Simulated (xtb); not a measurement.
xtb input (GFN2-xTB):

```bash
xtb mol.xyz --gfn 2 --ohess tight --chrg -1 --uhf 0
```
mol.xyz:
```
7

C     -1.64193255    -0.19581782     0.01892023
O     -1.42522744    -1.40109090     0.01305425
O     -0.66794451     0.77238821    -0.03189320
C      0.68128727     0.30122341    -0.02776131
H      1.27516186     1.18901635    -0.01640553
H      0.82493635    -0.28203432     0.89975352
H      0.86592967    -0.34526350    -0.88670015
```

End of the output:

```
       1    182.12    -0.68771 ( 99.44%)    -0.67320 (  0.56%)    -0.68762
       2    284.26    -0.44958 ( 99.90%)    -0.54145 (  0.10%)    -0.44967
   ------------------------------------------------------------------------

   temp. (K)  partition function   enthalpy   heat capacity  entropy
                                   cal/mol     cal/K/mol   cal/K/mol   J/K/mol
 298.15  VIB   3.47                 1192.776      8.542      6.475
         ROT  0.320E+05              888.752      2.981     23.593
         INT  0.111E+06             2081.528     11.523     30.068
         TR   0.439E+27             1481.254      4.968     38.130
         TOT                        3562.7818    16.4909    68.1977   285.3393

       T/K    H(0)-H(T)+PV         H(T)/Eh          T*S/Eh         G(T)/Eh
   ------------------------------------------------------------------------
    298.15    0.567765E-02    0.501961E-01    0.324029E-01    0.177931E-01
   ------------------------------------------------------------------------

         :::::::::::::::::::::::::::::::::::::::::::::::::::::
         ::                  THERMODYNAMIC                  ::
         :::::::::::::::::::::::::::::::::::::::::::::::::::::
         :: total free energy         -14.044415099075 Eh   ::
         ::.................................................::
         :: total energy              -14.062208237942 Eh   ::
         :: zero point energy           0.044518430401 Eh   ::
         :: G(RRHO) w/o ZPVE           -0.026725291534 Eh   ::
         :: G(RRHO) contrib.            0.017793138866 Eh   ::
         :::::::::::::::::::::::::::::::::::::::::::::::::::::

optimized geometry written to: xtbopt.xyz

           -------------------------------------------------
          | TOTAL ENERGY              -14.062208237942 Eh   |
          | TOTAL ENTHALPY            -14.012012153300 Eh   |
          | TOTAL FREE ENERGY         -14.044415099075 Eh   |
          | GRADIENT NORM               0.000363892592 Eh/α |
          | HOMO-LUMO GAP               3.474808214697 eV   |
           -------------------------------------------------

------------------------------------------------------------------------
------------------------------------------------------------------------
Note: The following floating-point exceptions are signalling: IEEE_DENORMAL
normal termination of xtb
 total:
 SCF:
 ANC optimizer:
 analytical hessian:
```
